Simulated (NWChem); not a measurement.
Molecule: acetone (C₃H₆O); SMILES CC(C)=O

Computed with NWChem. Pople sets run with spherical d functions. Structure relaxed at the PBE0/def2-SVP level. Static field.

Q: Order these by “isotropic polarisability (bohr³)”, lowest first: PBE/Sadlej pVTZ; PBE/def2-SVPD; PBE/6-31G*; PBE/def2-SVP; PBE/def2-TZVP.

A: PBE/6-31G* (34.6), PBE/def2-SVP (36.1), PBE/def2-TZVP (41.5), PBE/def2-SVPD (43.6), PBE/Sadlej pVTZ (45.0)
